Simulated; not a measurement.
Saddle point of C$_{4}$H$_{5}$, doublet (C₂H₃ ([CH][CH2]) + C₂H₂ (C#C) → C₄H₅ ([CH][CH][CH][CH2]); bonds formed: C1–C3), PBE0-D4/def2-TZVP structure:

```xyz
9
angstrom
C 0.1584 0.5528 -1.4827
C 1.3160 0.2086 -1.5539
C -0.6071 0.4154 0.7574
C -0.4939 -0.7635 1.3059
H -0.8214 0.8849 -1.7398
H 2.3293 -0.1081 -1.4690
H -0.9921 1.3712 1.0878
H -0.0462 -1.5992 0.7737
H -0.8431 -0.9622 2.3207
```

Energies are electronic, without zero-point energy. Barriers and step energies count from the start structure reached by relaxing down the imaginary mode; all methods use the PBE0-D4 structures, on which another method's saddle can fall below an end. Basis: def2-TZVPP, with def2-QZVPP for the basis limit; cores frozen in the correlated methods; orbitals are unrestricted. B3LYP uses VWN-RPA correlation. Extrapolation: Hartree–Fock as exp(−7.88 √X), correlation as X^−2.97.

```csv
method,barrier (eV),step energy (eV)
SPW92,-0.048,-2.183
PBE-D4,0.098,-1.877
BLYP-D4,0.122,-1.642
r2SCAN-D4,0.160,-1.871
B97M-V,0.211,-1.830
PBE0-D4,?,-1.957
B3LYP-D4,0.194,-1.726
r2SCAN0-D4,0.210,-1.931
BHLYP-D4,0.281,-1.800
CAM-B3LYP-D4,0.252,-1.751
wB97X-V,0.247,-1.805
wB97M-V,0.254,-1.711
B2PLYP,0.279,-1.619
PBE-QIDH,?,-1.847
RPA on PBE,0.314,-1.620
HF,?,-1.676
MP2,0.594,-1.300
CCSD,0.329,-1.615
CCSD(T),0.290,-1.624
```

Fill in the withheld barriers. (Judge from chemistry; the value comes from the calculation.)

The calculation gives: PBE-QIDH 0.287; PBE0-D4 0.185; HF 0.471 eV. Each is the energy of the saddle less that of the start structure, by the same method.

For comparison, the barrier by CCSD(T) at an estimated basis limit (MP2 extrapolated from triple and quadruple zeta, plus CCSD(T) − MP2 in triple zeta) is 0.297 eV.

T1 diagnostic: at most 0.049. ⟨S²⟩ of the unrestricted Hartree–Fock references: 0.93 to 1.22 (a pure state has 0.75). The T1 diagnostic is large here, which may signal multireference character or strong orbital relaxation, so CCSD(T) is less sure. The unrestricted reference is spin-contaminated, which hurts MP2 most.

Labels in which every atom is bracketed show which atoms are joined, not bond orders.

For scale, one of the runs: CCSD(T)/def2-TZVPP, 194 basis functions, launched by `dft run in.yaml --threads 4 --pin off --events-out ev --progress --plain --max-ram 9574MiB`. Time: 110 s of wall clock on 4 CPU threads of an Arm Neoverse V2; the host was shared. Peak host memory: 6 GiB.
